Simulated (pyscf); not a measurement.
**Routes from H₂B–NH₂ (SMILES BN) + H₂ (SMILES [H][H])**

Candidate steps break at most two bonds and form at most two, but the saddle found can belong to a step that changes more, as in row 3. Each was searched with GFN2-xTB (tblite) first. Optimised with ωB97X-D3(BJ)/def2-SVP in PySCF. Energies: ωB97M-D3(BJ)/def2-TZVP, kcal/mol, from the separated reactants, singlet surface; ΔG‡ with ideal gas, 1 atm, RRHO with modes under 100 cm⁻¹ raised to 100, one conformer, R ln 2 for chiral ones without a mode under 150 cm⁻¹.

```json
[
 {"products": "H₂B–NH₂ + H₂", "type": "four-centre exchange (B–H, H–H broken, B–H, H–H formed: H₂ swaps a hydrogen with boron)", "ΔE‡": "37.2", "ΔE": "0.0", "ΔG‡ 298 K": "46.0", "ΔG‡ 900 K": "62.0", "ν‡ (cm⁻¹)": "1112i"},
 {"products": "BH₃ + NH₃", "type": "four-centre exchange (B–N, H–H broken, B–H, H–N formed)", "ΔE‡": "38.4", "ΔE": "+32.6", "ΔG‡ 298 K": "48.2", "ΔG‡ 900 K": "65.9", "ν‡ (cm⁻¹)": "1384i"},
 {"products": "BH₃ + NH₃", "type": "multi-bond step (B–N, H–N, H–H broken, B–H, H–N, H–N formed)", "ΔE‡": "102.8", "ΔE": "+32.6", "ΔG‡ 298 K": "108.9", "ΔG‡ 900 K": "125.5", "ν‡ (cm⁻¹)": "1485i"}
]
```

Row 2: On the product side the descent ends in an adduct with a B–N contact, 30.9 kcal/mol under the separated species and 37.5 kcal/mol under the saddle at ωB97X-D3(BJ)/def2-TZVP. This isn't the adduct's lowest form, as the descent of row 3 ends lower. Row 3: On the product side the descent ends in an adduct with a B–N contact, 32.9 kcal/mol under the separated species and 106.0 kcal/mol under the saddle at ωB97X-D3(BJ)/def2-TZVP. 

Plain bond fissions and candidates not yet searched are not listed, and one of them may be faster. Each barrier is that of the saddle found; lower ones may exist.
